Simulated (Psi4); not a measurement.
# r2SCAN/6-31G(d) (spherical functions) run of C6H8 (SMILES CC=C=C=CC), part 2 of 2

Psi4 1.11. The steps go on from the part before.

### Step 3. The doublet cation at the same level

The input, run_ase.py:

```python
import numpy as np
from ase.calculators.psi4 import Psi4
from ase import Atoms

atoms = Atoms(['C', 'C', 'C', 'C', 'C', 'C', 'H', 'H', 'H', 'H', 'H', 'H', 'H', 'H'], positions=[
    [2.751990, 0.646710, 0.298930],
    [1.919740, -0.574760, 0.509220],
    [0.624820, -0.643510, 0.299360],
    [-0.621200, -0.706280, 0.096480],
    [-1.916160, -0.768100, -0.115310],
    [-2.754700, 0.369300, -0.597000],
    [3.542990, 0.454950, -0.433430],
    [2.147980, 1.482550, -0.053250],
    [3.247990, 0.942290, 1.229210],
    [2.432070, -1.468470, 0.862190],
    [-2.423610, -1.713320, 0.071340],
    [-3.545420, 0.600070, 0.124330],
    [-3.251290, 0.112860, -1.538510],
    [-2.155190, 1.265720, -0.753570],
])
calc = Psi4(atoms=atoms, method='r2scan', basis='6-31G*', memory='2200MB', num_threads=1, charge=1, multiplicity=2, label='calc', reference='uks')
calc.psi4.set_options({'puream': True, 'e_convergence': 1e-09, 'd_convergence': 1e-08, 'scf_type': 'pk', 'dft_radial_points': 99, 'dft_spherical_points': 590, 'maxiter': 100})
atoms.calc = calc

print(f'energy: {atoms.get_potential_energy():.6f} eV')
```

On the command line:

```
python run_ase.py
```

calc.dat:

```text
=> Loading Basis Set <=

    Name: 6-31G*
    Role: ORBITAL
    Keyword: BASIS

         ---------------------------------------------------------
                                   SCF
                              UKS Reference
                        1 Threads,   2098 MiB Core
         ---------------------------------------------------------

  ==> Geometry <==

    Molecular point group: c1
    Full point group: C1

    Geometry (in Angstrom), charge = 1, multiplicity = 2:

       Center              X                  Y                   Z               Mass
    ------------   -----------------  -----------------  -----------------  -----------------
         C            2.751373420677     0.876903749645     0.231425041474    12.000000000000
         C            1.919123420677    -0.344566250355     0.441715041474    12.000000000000
         C            0.624203420677    -0.413316250355     0.231855041474    12.000000000000
         C           -0.621816579323    -0.476086250355     0.028975041474    12.000000000000
         C           -1.916776579323    -0.537906250355    -0.182814958526    12.000000000000
         C           -2.755316579323     0.599493749645    -0.664504958526    12.000000000000
         H            3.542373420677     0.685143749645    -0.500934958526     1.007825032230
         H            2.147363420677     1.712743749645    -0.120754958526     1.007825032230
         H            3.247373420677     1.172483749645     1.161705041474     1.007825032230
         H            2.431453420677    -1.238276250355     0.794685041474     1.007825032230
         H           -2.424226579323    -1.483126250355     0.003835041474     1.007825032230
         H           -3.546036579323     0.830263749645     0.056825041474     1.007825032230
         H           -3.251906579323     0.343053749645    -1.606014958526     1.007825032230
         H           -2.155806579323     1.495913749645    -0.821074958526     1.007825032230

  Running in c1 symmetry.

  Rotational constants: A =      0.42411  B =      0.04677  C =      0.04279 [cm^-1]
  Rotational constants: A =  12714.53911  B =   1402.02961  C =   1282.73866 [MHz]
  Nuclear repulsion =  191.198299632381037

  Charge       = 1
  Multiplicity = 2
  Electrons    = 43
  Nalpha       = 22
  Nbeta        = 21

  ==> Algorithm <==

  SCF Algorithm Type is PK.
  DIIS enabled.
  MOM disabled.
  Fractional occupation disabled.
  Guess Type is SAD.
  Energy threshold   = 1.00e-09
  Density threshold  = 1.00e-08
  Integral threshold = 1.00e-12

  ==> Primary Basis <==

  Basis Set: 6-31G*
    Blend: 6-31G*
    Number of shells: 52
    Number of basis functions: 100
    Number of Cartesian functions: 106
    Spherical Harmonics?: true
    Max angular momentum: 2

  ==> DFT Potential <==

   => LibXC <=

    Version 7.1.2

   => Composite Functional: R2SCAN <=

    r2SCAN Meta-GGA XC Functional  (0.1021/acs.jpclett.0c02405)

    Deriv               =              1
    GGA                 =           TRUE
    Meta                =           TRUE

    Exchange Hybrid     =          FALSE
    MP2 Hybrid          =          FALSE

   => Exchange Functionals <=

    1.0000   XC_MGGA_X_R2SCAN

   => Correlation Functionals <=

    1.0000   XC_MGGA_C_R2SCAN

   => LibXC Density Thresholds  <==

    XC_MGGA_C_R2SCAN:  1.00E-15
    XC_MGGA_X_R2SCAN:  1.00E-11

   => Molecular Quadrature <=

    Radial Scheme          =       TREUTLER
    Pruning Scheme         =           NONE
    Nuclear Scheme         =       TREUTLER

    Blocking Scheme        =         OCTREE
    BS radius alpha        =              1
    Pruning alpha          =              1
    Radial Points          =             99
    Spherical Points       =            590
    Total Points           =         764214
    Total Blocks           =           5387
    Max Points             =            256
    Max Functions          =             96
    Weights Tolerance      =       1.00E-15

  ==> Integral Setup <==

  Using in-core PK algorithm.
   Calculation information:
      Number of atoms:                  14
      Number of AO shells:              52
      Number of primitives:            122
      Number of atomic orbitals:       106
      Number of basis functions:       100

      Integral cutoff                 1.00e-12
      Number of threads:                 1

  Performing in-core PK
  Using 25507550 doubles for integral storage.
  We computed 734398 shell quartets total.
  Whereas there are 950131 unique shell quartets.

  ==> DiskJK: Disk-Based J/K Matrices <==

    J tasked:                  Yes
    K tasked:                   No
    wK tasked:                  No
    Memory [MiB]:              762
    Schwarz Cutoff:          1E-12

  Cached 20.0% of DFT collocation blocks in 0.759 [GiB].

  Minimum eigenvalue in the overlap matrix is 1.8395089425E-04.
  Reciprocal condition number of the overlap matrix is 3.7281427391E-05.
    Using symmetric orthogonalization.

  ==> Pre-Iterations <==

  SCF Guess: Superposition of Atomic Densities via on-the-fly atomic UHF (no occupation information).

   -------------------------
    Irrep   Nso     Nmo
   -------------------------
     A        100     100
   -------------------------
    Total     100     100
   -------------------------

  ==> Iterations <==

                        Total Energy        Delta E     RMS |[F,P]|

   @UKS iter SAD:  -232.47903886311991   -2.32479e+02   0.00000e+00
   @UKS iter   1:  -232.62748517727664   -1.48446e-01   7.21759e-03 ADIIS/DIIS
   @UKS iter   2:  -232.61685462918217    1.06305e-02   7.25679e-03 ADIIS/DIIS
   @UKS iter   3:  -232.91157542891878   -2.94721e-01   6.96015e-04 ADIIS/DIIS
   @UKS iter   4:  -232.91373777039013   -2.16234e-03   2.44836e-04 ADIIS/DIIS
   @UKS iter   5:  -232.91413625935701   -3.98489e-04   1.05313e-04 ADIIS/DIIS
   @UKS iter   6:  -232.91420709717980   -7.08378e-05   4.57790e-05 DIIS
   @UKS iter   7:  -232.91422070599828   -1.36088e-05   2.10558e-05 DIIS
   @UKS iter   8:  -232.91422468945407   -3.98346e-06   7.53210e-06 DIIS
   @UKS iter   9:  -232.91422438236538    3.07089e-07   1.07983e-05 DIIS
   @UKS iter  10:  -232.91422510346945   -7.21104e-07   9.43991e-07 DIIS
   @UKS iter  11:  -232.91422510947194   -6.00249e-09   1.59654e-07 DIIS
   @UKS iter  12:  -232.91422510968937   -2.17426e-10   4.34443e-08 DIIS
   @UKS iter  13:  -232.91422510970557   -1.62004e-11   2.07629e-08 DIIS
   @UKS iter  14:  -232.91422510970710   -1.53477e-12   1.90993e-08 DIIS
   @UKS iter  15:  -232.91422510970958   -2.47269e-12   2.50368e-09 DIIS
  Energy and wave function converged.

  ==> Post-Iterations <==

   Electrons on quadrature grid:
      Nalpha   =   22.0000007870 ; deviation = 7.870e-07
      Nbeta    =   21.0000008926 ; deviation = 8.926e-07
      Ntotal   =   43.0000016795 ; deviation = 1.680e-06

   @Spin Contamination Metric:   1.792064744E-02
   @S^2 Expected:                7.500000000E-01
   @S^2 Observed:                7.679206474E-01
   @S   Expected:                5.000000000E-01
   @S   Observed:                5.000000000E-01

    Orbital Energies [Eh]
    ---------------------

    Alpha Occupied:

       1A    -10.308832     2A    -10.308824     3A    -10.285277
       4A    -10.284068     5A    -10.222207     6A    -10.222204
       7A     -1.010870     8A     -0.979002     9A     -0.892199
      10A     -0.837521    11A     -0.793024    12A     -0.678130
      13A     -0.663006    14A     -0.598490    15A     -0.591027
      16A     -0.590027    17A     -0.577879    18A     -0.529877
      19A     -0.529243    20A     -0.520563    21A     -0.442138
      22A     -0.439271

    Alpha Virtual:

      23A     -0.298870    24A     -0.203984    25A     -0.090007
      26A     -0.041350    27A     -0.040215    28A     -0.025623
      29A     -0.017469    30A     -0.015620    31A     -0.004250
      32A      0.008298    33A      0.009745    34A      0.059195
      35A      0.088241    36A      0.107145    37A      0.197066
      38A      0.222792    39A      0.234507    40A      0.310051
      41A      0.342454    42A      0.358199    43A      0.376214
      44A      0.389763    45A      0.440283    46A      0.442481
      47A      0.454715    48A      0.482990    49A      0.489601
      50A      0.559238    51A      0.567938    52A      0.572916
      53A      0.600259    54A      0.630512    55A      0.712369
      56A      0.718072    57A      0.722038    58A      0.751360
      59A      0.756482    60A      0.761355    61A      0.788126
      62A      0.797513    63A      0.799614    64A      0.879442
      65A      0.932038    66A      1.024808    67A      1.027987
      68A      1.043322    69A      1.154292    70A      1.169854
      71A      1.215929    72A      1.240476    73A      1.345940
      74A      1.394677    75A      1.412364    76A      1.442415
      77A      1.478489    78A      1.622655    79A      1.634621
      80A      1.688240    81A      1.703188    82A      1.758712
      83A      1.777311    84A      1.830400    85A      1.896916
      86A      1.925147    87A      2.002099    88A      2.024779
      89A      2.079036    90A      2.122540    91A      2.147560
      92A      2.153546    93A      2.258736    94A      2.292787
      95A      2.374258    96A      2.527785    97A      2.782152
      98A      2.802936    99A      3.006042   100A      3.477249

    Beta Occupied:

       1A    -10.301197     2A    -10.301190     3A    -10.284457
       4A    -10.283244     5A    -10.222296     6A    -10.222293
       7A     -0.995965     8A     -0.959122     9A     -0.890182
      10A     -0.831137    11A     -0.784446    12A     -0.672367
      13A     -0.659222    14A     -0.594439    15A     -0.585522
      16A     -0.571258    17A     -0.563543    18A     -0.528415
      19A     -0.527565    20A     -0.505940    21A     -0.439614

    Beta Virtual:

      22A     -0.387585    23A     -0.248621    24A     -0.202628
      25A     -0.061420    26A     -0.035060    27A     -0.029917
      28A     -0.024837    29A     -0.017075    30A     -0.007050
      31A      0.005531    32A      0.015817    33A      0.018643
      34A      0.062979    35A      0.093195    36A      0.111238
      37A      0.200880    38A      0.228145    39A      0.240016
      40A      0.327164    41A      0.345477    42A      0.380805
      43A      0.385873    44A      0.399455    45A      0.445608
      46A      0.458706    47A      0.460659    48A      0.492896
      49A      0.504868    50A      0.563545    51A      0.575732
      52A      0.580717    53A      0.614716    54A      0.633780
      55A      0.715798    56A      0.720217    57A      0.732926
      58A      0.759034    59A      0.762134    60A      0.765526
      61A      0.799057    62A      0.805952    63A      0.806589
      64A      0.889310    65A      0.937801    66A      1.030366
      67A      1.033736    68A      1.058223    69A      1.160440
      70A      1.175142    71A      1.229662    72A      1.255069
      73A      1.349954    74A      1.402806    75A      1.413452
      76A      1.448923    77A      1.497491    78A      1.625312
      79A      1.646445    80A      1.698045    81A      1.704673
      82A      1.763661    83A      1.792056    84A      1.839016
      85A      1.908667    86A      1.938503    87A      2.018978
      88A      2.031666    89A      2.095573    90A      2.138586
      91A      2.158069    92A      2.167874    93A      2.263686
      94A      2.305084    95A      2.377234    96A      2.529011
      97A      2.780921    98A      2.818882    99A      3.006443
     100A      3.479939

    Final Occupation by Irrep:
              A
    DOCC [    21 ]
    SOCC [     1 ]
    NA   [    22 ]
    NB   [    21 ]

  @UKS Final Energy:  -232.91422510970958

   => Energetics <=

    Nuclear Repulsion Energy =            191.1982996323810369
    One-Electron Energy =                -681.2828534104946812
    Two-Electron Energy =                 292.2037358305350381
    DFT Exchange-Correlation Energy =     -35.0334071621309491
    Empirical Dispersion Energy =           0.0000000000000000
    VV10 Nonlocal Energy =                  0.0000000000000000
    Total Energy =                       -232.9142251097095766

  UHF NO Occupations:
  HONO-2 :   20  A 1.9995359
  HONO-1 :   21  A 1.9924075
  HONO-0 :   22  A 1.0000000
  LUNO+0 :   23  A 0.0075925
  LUNO+1 :   24  A 0.0004641
  LUNO+2 :   25  A 0.0004595
  LUNO+3 :   26  A 0.0002263

Computation Completed

Properties will be evaluated at   0.000000,   0.000000,   0.000000 [a0]

Properties computed using the SCF density matrix

 Multipole Moments:

 ------------------------------------------------------------------------------------
     Multipole            Electronic (a.u.)      Nuclear  (a.u.)        Total (a.u.)
 ------------------------------------------------------------------------------------

 L = 1.  Multiply by 2.5417464519 to convert [e a0] to [Debye]
 Dipole X            :          0.0090176           -0.0088241            0.0001936
 Dipole Y            :         -3.3768519            3.2982051           -0.0786468
 Dipole Z            :          0.9904215           -0.9672151            0.0232065
 Magnitude           :                                                    0.0819993

 ------------------------------------------------------------------------------------

	total time  =        176 seconds =       2.93 minutes
```

The script printed:

```text
energy: -6337.918890 eV
```

Run time: 3 min. Hardware: 1 thread of Intel Xeon Platinum 8259CL at 2.50GHz (Skylake/Cascade Lake), shared host; peak memory 1.3 GiB.

### Step 4. Results

The summary covers parts 1 to 2.

At r2SCAN/6-31G* (spherical functions):

| quantity | value |
| --- | --- |
| singlet C6H8: total energy | -233.20625 Eh |
| singlet C6H8: dipole moment | 0.42 D |
| singlet C6H8: HOMO energy | -5.30 eV |
| singlet C6H8: LUMO energy | -1.48 eV |
| singlet C6H8: HOMO–LUMO gap | 3.82 eV |
| doublet cation: total energy | -232.91423 Eh |
| doublet cation: HOMO energy (highest over α and β) | -11.95 eV |
| doublet cation: LUMO energy (lowest over α and β) | -10.55 eV |
| doublet cation: ⟨S²⟩ | 0.768 |
| vertical ionisation energy (to the doublet cation) | 7.946 eV |

What this shows: The vertical ionisation energy comes to 7.95 eV (767 kJ/mol). −ε(HOMO) before ionisation, 5.30 eV, is 2.65 eV below this ionisation energy.
